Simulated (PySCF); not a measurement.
A run for PySCF: R-B3LYP/6-31G* on Li2, 2S+1 = 1, a spin state set in the input, which need not be the lowest, a point of a bond scan (R = 2.747 Å).

```python
from pyscf import gto, scf, dft, mp
from pyscf.data.elements import chemcore

mol = gto.M(
    atom='''
    Li    0.00000000    0.00000000    0.00000000
    Li    0.00000000    0.00000000    2.74736600
    ''',
    basis='6-31g*',
    cart=True,
    charge=0, spin=0, verbose=3, max_memory=1800)
mf = dft.RKS(mol, xc='b3lyp')
mf.conv_tol = 1e-8
mf.max_cycle = 100
mf.kernel()
if not mf.converged:
    mf = mf.newton().run(mf.mo_coeff, mf.mo_occ)
```

Program output:

```
converged SCF energy = -15.0142453105864
```

The calculation finished and met its thresholds.

Cost: very roughly 0.16 core-seconds.
